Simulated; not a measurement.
Input file:

```yaml
crystal:
  periodic: [false, false, false]
  atoms:
    - {symbol: Si, position_ang: [0.000000, 0.000000, 0.000000]}
    - {symbol: F, position_ang: [0.000000, 0.000000, 1.536400]}
basis:
  gaussian: {orbitals: aug-cc-pVTZ, fitting: {mean_field: def2-universal-jkfit}}
total_charge: 1
correlation: {method: fci, electrons: all}
accuracy: high
scf: {lower_state_search: light}
```

```sh
$ dft run in.yaml --threads 1 --pin off --events-out ev --progress --plain --max-ram 2393MiB
```

Problem. One thing in this input was set wrong on purpose, beside settings that are merely unusual. What is the gravest fault, and what does the program do?

Solution. Too large for memory. How the run ends: out of memory.
```
205 factors; integrals over basis functions are off by at most 8.9e-1 eV
mean field evaluation 1: about -10554.1654 eV, gradient 7.4e1 eV
mean field evaluation 2: about -10556.9495 eV, gradient 6.3e1 eV
mean field evaluation 4: about -10562.3585 eV, gradient 7.2e-1 eV
mean field evaluation 8: about -10562.3619 eV, gradient 1.7e-8 eV
mean field -10562.36187401 eV, -388.1596394438 hartree, gradient 1.7e-8 eV, S^2 0.000000; 0 other end points of the search recorded, 0 dependent functions left out
reference -10562.36187401 eV, -388.1596394438 hartree; 11, 11 occupied and 85, 85 virtual orbitals, 205 factors
Error: with its determinants' occupation strings, the run needs 5782089.91 GiB of memory, and 2.33 GiB are given
refused for memory
```

Run time: the run behind this (2 atoms in its input) lasted 0.51 s of wall time on one thread of Arm Neoverse V2. The host was shared, so the time is rough. The program was a development build.
